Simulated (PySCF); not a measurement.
Isomers of C4H5FO, one GFN2-xTB conformer each. Single-point energies are computed at PBE0/pcSseg-1 (PySCF, gas phase, no added dispersion term), electronic only.

```json
{"SMILES": "O=C1CC[C@@H]1F", "GFN2-xTB relative energy (kJ/mol)": "29.1"}
{"SMILES": "F[C@@H]1C=COC1", "GFN2-xTB relative energy (kJ/mol)": "0.0"}
{"SMILES": "C=CCC(=O)F", "GFN2-xTB relative energy (kJ/mol)": "32.6"}
{"SMILES": "C/C=C(\\F)C=O", "GFN2-xTB relative energy (kJ/mol)": "68.9"}
{"SMILES": "C/C=C/C(=O)F", "GFN2-xTB relative energy (kJ/mol)": "5.3"}
{"SMILES": "C=C(C)C(=O)F", "GFN2-xTB relative energy (kJ/mol)": "14.3"}
```

Conformers: `[O:1]=[C:2]1[CH2:3][CH2:4][C@@H:5]1[F:6]` with O1–C2–C3–C4 -168°, C2–C3–C4–C5 -9°, C3–C4–C5–F6 129°, O1–C2–C5–C4 168°; `[CH2:1]=[CH:2][CH2:3][C:4](=[O:5])[F:6]` with C1–C2–C3–C4 132°, C2–C3–C4–O5 7°; `[CH3:1]/[CH:2]=[C:3](\[F:4])[CH:5]=[O:6]` with C2–C3–C5–O6 0°; `[CH3:1]/[CH:2]=[CH:3]/[C:4](=[O:5])[F:6]` with C2–C3–C4–O5 -1°; `[CH2:1]=[C:2]([CH3:3])[C:4](=[O:5])[F:6]` with C1–C2–C4–O5 180°.

**Question.** What does PBE0/pcSseg-1 give for the same structures?

**Answer.** 
| SMILES | PBE0/pcSseg-1 E (Eh) | PBE0/pcSseg-1 (kJ/mol) | GFN2-xTB (kJ/mol) | point group |
| --- | --- | --- | --- | --- |
| C/C=C/C(=O)F | -330.10446 | 0.0 | 5.3 | Cs |
| C=C(C)C(=O)F | -330.10238 | 5.5 | 14.3 | Cs |
| C=CCC(=O)F | -330.09414 | 27.1 | 32.6 | C1 |
| C/C=C(\F)C=O | -330.07294 | 82.8 | 68.9 | Cs |
| F[C@@H]1C=COC1 | -330.07003 | 90.4 | 0.0 | C1 |
| O=C1CC[C@@H]1F | -330.06803 | 95.7 | 29.1 | C1 |

GFN2-xTB puts F[C@@H]1C=COC1 lowest instead; measured from each level's own lowest isomer, the values differ by up to 90.4 kJ/mol (F[C@@H]1C=COC1: 0.0 against 90.4). As drawn, the lowest has a C=C bond outside aromatic rings, which the highest lacks; the highest has a four-membered ring, which the lowest lacks. Neighbours about 10 kJ/mol apart or less (C/C=C/C(=O)F and C=C(C)C(=O)F; C/C=C(\F)C=O and F[C@@H]1C=COC1; F[C@@H]1C=COC1 and O=C1CC[C@@H]1F) can change places with a better method, another conformer or zero-point energy.

**Question.** Which frontier levels, dipoles and rotational constants go with these structures?

**Answer.** 
```tsv
SMILES	HOMO (eV, PBE0/pcSseg-1)	LUMO (eV)	dipole (D)	A, B, C (MHz)
C/C=C/C(=O)F	-8.41	-1.82	4.28	9880, 1887, 1600
C=C(C)C(=O)F	-8.47	-1.89	3.40	5354, 3503, 2145
C=CCC(=O)F	-8.13	-0.43	2.96	9028, 2034, 1748
C/C=C(\F)C=O	-7.78	-2.01	2.28	6315, 2542, 1833
F[C@@H]1C=COC1	-6.87	0.25	1.51	7142, 3511, 2651
O=C1CC[C@@H]1F	-7.48	-1.30	3.49	5031, 3927, 2394
```

**Question.** As an exercise, what shares would exp(−E/RT) give at 1000 K from these electronic energies alone (no entropy, no degeneracies)?

**Answer.** RT = 8.314 kJ/mol: C/C=C/C(=O)F 64.2 %, C=C(C)C(=O)F 33.3 %, C=CCC(=O)F 2.5 %, C/C=C(\F)C=O under 0.1 %, F[C@@H]1C=COC1 under 0.1 %, O=C1CC[C@@H]1F under 0.1 %.

Timing: 6 timed runs behind this (PBE0/pcSseg-1 NMR shielding; inputs of 11 atoms) took 8 to 66 s of wall time each (median 10 s), on one thread of Arm Neoverse V2 (where recorded). Some hosts were shared, so the times are rough.
